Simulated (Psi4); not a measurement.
**NO2F (nitryl fluoride) at PBE0/aug-cc-pVDZ (sweep point 1)**

Aim: the vertical singlet–triplet gap of NO2F (nitryl fluoride) at PBE0/aug-cc-pVDZ (sweep point 1), from 2 runs. 

The results are computed with Psi4 1.11.

### 1 Starting point

NO2F: 4 atoms, total charge 0, spin state singlet. SMILES: `O=[N+]([O-])F`. Geometry: relaxed at PBE0-D4/def2-TZVP.

Bond lengths: O1–N2 1.170 Å, N2–O3 1.170 Å, N2–F4 1.442 Å. Angles: O1–N2–O3 135.6°, O1–N2–F4 112.2°, O3–N2–F4 112.2°.

### 2 The energy at PBE0/aug-cc-pVDZ (sweep point 1)

Input file input.inp:

```
memory 1.6 GB

molecule {
  O      0.188290     0.469930     1.120250
  N      0.079720    -0.071800     0.089140
  O      0.476580    -1.068680    -0.376880
  F     -0.744590     0.670550    -0.832510
  symmetry c1
}

set basis aug-cc-pVDZ
set puream true
set scf_type pk
set dft_radial_points 99
set dft_spherical_points 590

result = energy("pbe0")
print_variables()
```

On the command line:

```
$ psi4 input.inp input.out -n 1
```

input.out:

```text
[...]
  Running in c1 symmetry.
[...]
  Nuclear repulsion =  124.476506262533732
[...]
  Multiplicity = 1
[...]
  Nalpha       = 16
  Nbeta        = 16
[...]
    Number of basis functions: 92
[...]
   @RKS iter   1:  -304.49161965898838   -2.34188e-03   7.25928e-03 DIIS/ADIIS
[...]
   @RKS iter   8:  -304.63849178856236   -1.77760e-08   3.55708e-07 DIIS
[...]
    Orbital Energies [Eh]
    ---------------------
    Doubly Occupied:
       1A    -24.850009     2A    -19.344168     3A    -19.344147
       4A    -14.754223     5A     -1.408741     6A     -1.251764
       7A     -1.219257     8A     -0.747734     9A     -0.658234
      10A     -0.658126    11A     -0.619084    12A     -0.488003
      13A     -0.469053    14A     -0.429515    15A     -0.411409
      16A     -0.384546
[...]
  @RKS Final Energy:  -304.63849178856236
   => Energetics <=
    Nuclear Repulsion Energy =            124.4765062625337322
    One-Electron Energy =                -665.7062511699455172
    Two-Electron Energy =                 262.4609791285257643
    DFT Exchange-Correlation Energy =     -25.8697260096762776
    Empirical Dispersion Energy =           0.0000000000000000
    VV10 Nonlocal Energy =                  0.0000000000000000
    Total Energy =                       -304.6384917885623622
[...]
 Multipole Moments:
 ------------------------------------------------------------------------------------
     Multipole            Electronic (a.u.)      Nuclear  (a.u.)        Total (a.u.)
 ------------------------------------------------------------------------------------
 L = 1.  Multiply by 2.5417464519 to convert [e a0] to [Debye]
 Dipole X            :         -0.5944176            0.6708565            0.0764389
 Dipole Y            :          0.5352678           -0.6041481           -0.0688803
 Dipole Z            :         -0.6646491            0.7500699            0.0854209
 Magnitude           :                                                    0.1337315
[...]
```

It took 14 s on 1 thread of Intel Xeon at 2.70GHz, shared host; peak memory 0.94 GiB.

### 3 The triplet, same level

Input file job.in:

```
memory 1600 mb

molecule {
  0 3
  O      0.188290     0.469930     1.120250
  N      0.079720    -0.071800     0.089140
  O      0.476580    -1.068680    -0.376880
  F     -0.744590     0.670550    -0.832510
  units angstrom
  symmetry c1
}

set basis aug-cc-pVDZ
set reference uks
set puream true
set scf_type pk
set dft_radial_points 99
set dft_spherical_points 590
set maxiter 100

energy("pbe0")
```

On the command line:

```
$ psi4 -i job.in -o job.out -n 1
```

job.out:

```text
[...]
  Running in c1 symmetry.
[...]
  Nuclear repulsion =  124.476506262533732
[...]
  Multiplicity = 3
[...]
  Nalpha       = 17
  Nbeta        = 15
[...]
    Number of basis functions: 92
[...]
   @UKS iter   1:  -304.38447181327069    1.04806e-01   4.87400e-03 DIIS/ADIIS
[...]
   @UKS iter  11:  -304.46864847982977   -3.71355e-08   4.57851e-07 DIIS
[...]
   @S^2 Observed:                2.022419580E+00
[...]
    Orbital Energies [Eh]
    ---------------------
    Alpha Occupied:
       1A    -24.852886     2A    -19.373115     3A    -19.373105
       4A    -14.658474     5A     -1.411674     6A     -1.253832
       7A     -1.238169     8A     -0.756454     9A     -0.679030
      10A     -0.670123    11A     -0.636605    12A     -0.509439
      13A     -0.475332    14A     -0.464142    15A     -0.458432
      16A     -0.441059    17A     -0.212804
    Alpha Virtual:
      18A     -0.029041    19A      0.037627    20A      0.065193
      21A      0.073776    22A      0.085929    23A      0.142908
      24A      0.155249    25A      0.158809    26A      0.174951
[...]
  @UKS Final Energy:  -304.46864847982977
   => Energetics <=
    Nuclear Repulsion Energy =            124.4765062625337322
    One-Electron Energy =                -665.6758598151741353
    Two-Electron Energy =                 262.6343837132897079
    DFT Exchange-Correlation Energy =     -25.9036786404790114
    Empirical Dispersion Energy =           0.0000000000000000
    VV10 Nonlocal Energy =                  0.0000000000000000
    Total Energy =                       -304.4686484798297670
[...]
 Multipole Moments:
 ------------------------------------------------------------------------------------
     Multipole            Electronic (a.u.)      Nuclear  (a.u.)        Total (a.u.)
 ------------------------------------------------------------------------------------
 L = 1.  Multiply by 2.5417464519 to convert [e a0] to [Debye]
 Dipole X            :         -0.5780360            0.6708565            0.0928205
 Dipole Y            :          0.5205536           -0.6041481           -0.0835945
 Dipole Z            :         -0.6462831            0.7500699            0.1037868
 Magnitude           :                                                    0.1624050
[...]
```

Run time: 20 s. Hardware: 1 thread of Intel Xeon at 2.70GHz, shared host; peak memory 0.94 GiB.

### 4 Results

Level: PBE0/aug-cc-pVDZ (sweep point 1).

```
                                        quantity          value
                           singlet: total energy  -304.63849 Eh
                          singlet: dipole moment         0.34 D
                            singlet: HOMO energy      -10.46 eV
                            singlet: LUMO energy       -2.67 eV
                          singlet: HOMO–LUMO gap        7.80 eV
                           triplet: total energy  -304.46865 Eh
                          triplet: dipole moment         0.41 D
     triplet: HOMO energy (highest over α and β)       -5.79 eV
                                   triplet: ⟨S²⟩          2.022
vertical energy of the triplet above the singlet       4.622 eV
```

At this shape the triplet lies 4.62 eV (446 kJ/mol) above the singlet.
